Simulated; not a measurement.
Geometry (Å), basis def2-TZVP:
```xyz
7

C     -0.00105    -0.00045     0.21808
C     -0.00683    -0.00290     1.41757
C      0.00595     0.00253    -1.23598
H     -0.01194    -0.00507     2.47946
H      0.01517     1.02317    -1.62370
H      0.88737    -0.51296    -1.62264
H     -0.87905    -0.50024    -1.63112
```

Output of a run of the program:

```
Functional definition: HF
integrals: 0.03 GiB planned
875 factors; their error is unknown
mean field: 0.21 GiB planned
mean field evaluation 1: about -3151.8629 eV, gradient 2.8e1 eV
mean field evaluation 2: about -3153.7941 eV, gradient 8.9e0 eV
mean field evaluation 4: about -3154.0284 eV, gradient 7.3e-1 eV
mean field evaluation 8: about -3154.0927 eV, gradient 5.9e-1 eV
mean field -3154.09314096 eV, -115.9107850091 hartree, gradient 1.9e-5 eV, S^2 0.000000; 0 other end points of the search recorded, 0 dependent functions left out
the calculation of the forces begins
reference -3154.09314096 eV, -115.9107850091 hartree; 11, 11 occupied and 106, 106 virtual orbitals, 875 factors
relax step   1: F+E_penalty+E_count = -3154.09314096 eV  Δ(F+E_penalty+E_count) = +0.000e0 eV  max|allowed force component| = 2.363e0 eV/Å  Δτ_max = 0.0000 Å  (34 SCF iters, accepted)
these checks for a lower state are left out or cut short: starts, cluster_reference, orbital_swaps, neighbouring_geometries, increment
integrals: 0.03 GiB planned
875 factors; their error is unknown
mean field: 0.21 GiB planned
mean field evaluation 16: about -3154.0470 eV, gradient 2.1e0 eV
mean field -3154.11813069 eV, -115.9117033647 hartree, gradient 2.2e-5 eV, S^2 0.000000; 0 other end points of the search recorded, 0 dependent functions left out
the calculation of the forces begins
reference -3154.11813069 eV, -115.9117033647 hartree; 11, 11 occupied and 106, 106 virtual orbitals, 875 factors
relax step   2: F+E_penalty+E_count = -3154.11813069 eV  Δ(F+E_penalty+E_count) = -2.499e-2 eV  max|allowed force component| = 3.296e-1 eV/Å  Δτ_max = 0.0189 Å  (31 SCF iters, accepted)
these checks for a lower state are left out or cut short: starts, cluster_reference, orbital_swaps, neighbouring_geometries, increment
integrals: 0.03 GiB planned
875 factors; their error is unknown
mean field: 0.21 GiB planned
mean field -3154.11910389 eV, -115.9117391294 hartree, gradient 2.2e-5 eV, S^2 0.000000; 0 other end points of the search recorded, 0 dependent functions left out
the calculation of the forces begins
reference -3154.11910389 eV, -115.9117391294 hartree; 11, 11 occupied and 106, 106 virtual orbitals, 875 factors
relax step   3: F+E_penalty+E_count = -3154.11910389 eV  Δ(F+E_penalty+E_count) = -9.732e-4 eV  max|allowed force component| = 9.849e-2 eV/Å  Δτ_max = 0.0026 Å  (32 SCF iters, accepted)
these checks for a lower state are left out or cut short: starts, cluster_reference, orbital_swaps, neighbouring_geometries, increment
integrals: 0.03 GiB planned
875 factors; their error is unknown
mean field: 0.21 GiB planned
mean field evaluation 32: about -3154.1187 eV, gradient 5.9e-1 eV
mean field -3154.11919990 eV, -115.9117426575 hartree, gradient 2.2e-5 eV, S^2 0.000000; 0 other end points of the search recorded, 0 dependent functions left out
the calculation of the forces begins
reference -3154.11919990 eV, -115.9117426575 hartree; 11, 11 occupied and 106, 106 virtual orbitals, 875 factors
relax step   4: F+E_penalty+E_count = -3154.11919990 eV  Δ(F+E_penalty+E_count) = -9.601e-5 eV  max|allowed force component| = 2.121e-2 eV/Å  Δτ_max = 0.0015 Å  (32 SCF iters, accepted)
these checks for a lower state are left out or cut short: starts, cluster_reference, orbital_swaps, neighbouring_geometries, increment
integrals: 0.03 GiB planned
875 factors; their error is unknown
mean field: 0.21 GiB planned
mean field -3154.11920545 eV, -115.9117428615 hartree, gradient 2.2e-5 eV, S^2 0.000000; 0 other end points of the search recorded, 0 dependent functions left out
the calculation of the forces begins
reference -3154.11920545 eV, -115.9117428615 hartree; 11, 11 occupied and 106, 106 virtual orbitals, 875 factors
relax step   5: F+E_penalty+E_count = -3154.11920545 eV  Δ(F+E_penalty+E_count) = -5.551e-6 eV  max|allowed force component| = 1.795e-3 eV/Å  Δτ_max = 0.0003 Å  (33 SCF iters, accepted)
integrals: 0.03 GiB planned
875 factors; their error is unknown
mean field: 0.21 GiB planned
mean field evaluation 64: about -3154.1192 eV, gradient 2.2e-5 eV
mean field -3154.11920545 eV, -115.9117428615 hartree, gradient 2.2e-5 eV, S^2 0.000000; 1 other end points of the search recorded, 0 dependent functions left out
the calculation of the forces begins
reference -3154.11920545 eV, -115.9117428615 hartree; 11, 11 occupied and 106, 106 virtual orbitals, 875 factors
Total energy: -3154.11920545 eV, -115.9117428615 hartree
Atom 0 at    -0.001083    -0.000460     0.224936 Å, force    -0.000008    -0.000003     0.001607 eV/Å
Atom 1 at    -0.006775    -0.002877     1.406845 Å, force     0.000009     0.000004    -0.001795 eV/Å
Atom 2 at     0.005968     0.002534    -1.239348 Å, force     0.000000     0.000000    -0.000002 eV/Å
Atom 3 at    -0.011853    -0.005033     2.461333 Å, force    -0.000003    -0.000001     0.000606 eV/Å
Atom 4 at     0.015089     1.017790    -1.615257 Å, force     0.000003     0.000368    -0.000138 eV/Å
Atom 5 at     0.882698    -0.510265    -1.614203 Å, force     0.000318    -0.000186    -0.000138 eV/Å
Atom 6 at    -0.874420    -0.497603    -1.622639 Å, force    -0.000319    -0.000181    -0.000141 eV/Å
Dipole moment:     0.000772     0.000328    -0.160316 e Å
```

Write an input that produces this run.

This is not unique; one that fits is 
Input:
```yaml
crystal:
  periodic: [false, false, false]
  atoms:
    - {symbol: C, position_ang: [-0.00105023, -0.00044593, 0.21807837]}
    - {symbol: C, position_ang: [-0.00682676, -0.00289863, 1.41756777]}
    - {symbol: C, position_ang: [0.00595226, 0.00252732, -1.23597935]}
    - {symbol: H, position_ang: [-0.01194066, -0.00506999, 2.47946412]}
    - {symbol: H, position_ang: [0.01516829, 1.02317495, -1.62370089]}
    - {symbol: H, position_ang: [0.88736845, -0.51296496, -1.62264162]}
    - {symbol: H, position_ang: [-0.87904773, -0.50023658, -1.63112234]}
basis:
  gaussian:
    orbitals: def2-TZVP
hamiltonian:
  xc: {name: HF}
relax: {f_tol: 0.003, max_steps: 100}
```
